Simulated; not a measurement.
in.yaml

```yaml
crystal:
  periodic: [false, false, false]
  atoms:
    - {symbol: S, position_ang: [0.000000, -0.119495, -0.067179]}
    - {symbol: H, position_ang: [0.000000, 0.809656, -1.034381]}
    - {symbol: H, position_ang: [0.000000, 2.991762, 3.171518]}
basis:
  gaussian: {orbitals: cc-pVDZ, point_charges: [{charge: -1.00, position_ang: [4.130, 0.750, -0.404]}]}
magnetization: {spin_polarized: true, initial_magnetization: 0}
hamiltonian: {pseudopotentials: {relativity: none}}
correlation: {method: ccsd, electrons: outside_noble_gas}
scf: {lower_state_search: off}
output: {forces: true}
```

```sh
$ dft run in.yaml --threads 1 --pin off --events-out ev --progress --plain --max-ram 2393MiB
```

Log:

```
these checks for a lower state are left out or cut short: starts, cluster_reference, orbital_swaps, neighbouring_geometries, increment
281 factors; integrals over basis functions are off by at most 5.4e-4 eV
mean field evaluation 1: about -10834.2582 eV, gradient 1.4e1 eV
mean field evaluation 2: about -10834.2632 eV, gradient 1.4e1 eV
mean field evaluation 4: about -10834.7508 eV, gradient 1.8e1 eV
mean field evaluation 8: about -10834.7508 eV, gradient 1.8e1 eV
mean field evaluation 16: about -10840.7651 eV, gradient 6.7e-1 eV
mean field evaluation 32: about -10841.6618 eV, gradient 5.6e0 eV
mean field -10846.24409146 eV, -398.5921185130 hartree, gradient 5.6e-6 eV, S^2 1.008875; 2 other end points of the search recorded, 0 dependent functions left out
5 core orbitals not correlated: weight in the atoms' cores, before any rotation towards them, 1.000 or more for the frozen orbitals, at most 0.000 for the correlated occupied ones
reference -10846.24409146 eV, -398.5921185130 hartree; 4, 4 occupied and 19, 19 virtual orbitals, 281 factors
second order -3.04702329 eV of doubles, -0.00000000 eV of singles
cycle   1  -3.48683618 eV  change   -4.4e-1 eV  update   4.2e-2
cycle   2  -3.61857514 eV  change   -1.3e-1 eV  update   1.4e-2
cycle   3  -3.62660377 eV  change   -8.0e-3 eV  update   3.3e-3
cycle   4  -3.62698750 eV  change   -3.8e-4 eV  update   8.7e-4
cycle   5  -3.62687377 eV  change    1.1e-4 eV  update   3.1e-4
cycle   6  -3.62688328 eV  change   -9.5e-6 eV  update   1.0e-4
cycle   7  -3.62690092 eV  change   -1.8e-5 eV  update   3.7e-5
cycle   8  -3.62690080 eV  change    1.2e-7 eV  update   2.1e-5
cycle   9  -3.62689584 eV  change    5.0e-6 eV  update   1.2e-5
cycle  10  -3.62689781 eV  change   -2.0e-6 eV  update   6.0e-6
cycle  11  -3.62689797 eV  change   -1.6e-7 eV  update   4.3e-6
cycle  12  -3.62689834 eV  change   -3.7e-7 eV  update   3.6e-6
cycle  13  -3.62689714 eV  change    1.2e-6 eV  update   3.2e-6
cycle  14  -3.62689734 eV  change   -2.0e-7 eV  update   2.4e-6
cycle  15  -3.62689792 eV  change   -5.8e-7 eV  update   1.4e-6
cycle  16  -3.62689799 eV  change   -6.3e-8 eV  update   6.1e-7
cycle  17  -3.62689779 eV  change    2.0e-7 eV  update   3.3e-7
cycle  18  -3.62689769 eV  change    9.8e-8 eV  update   2.6e-7
cycle  19  -3.62689768 eV  change    7.4e-9 eV  update   2.3e-7
cycle  20  -3.62689771 eV  change   -2.8e-8 eV  update   1.9e-7
cycle  21  -3.62689773 eV  change   -2.3e-8 eV  update   1.3e-7
cycle  22  -3.62689772 eV  change    8.1e-9 eV  update   6.8e-8
the calculation of the forces begins
Total energy: -10849.87098919 eV, -398.7254045460 hartree
Atom 0 at     0.000000    -0.119495    -0.067179 Å, force    -0.038652    -0.287918     0.297407 eV/Å
Atom 1 at     0.000000     0.809656    -1.034381 Å, force     0.115083     0.279648    -0.275027 eV/Å
Atom 2 at     0.000000     2.991762     3.171518 Å, force     0.000057    -0.001560    -0.001713 eV/Å
Dipole moment:     0.071904     0.149746    -0.152057 e Å
Checks for a lower state left out: starts, cluster_reference, orbital_swaps, neighbouring_geometries, increment
```

Forces (eV/Å):
```
S   -0.039 -0.288  0.297
H    0.115  0.280 -0.275
H    0.000 -0.002 -0.002
```

Ran on 1 thread of Arm Neoverse V1, shared host: 0.9 s wall, 0.17 GiB peak host memory.
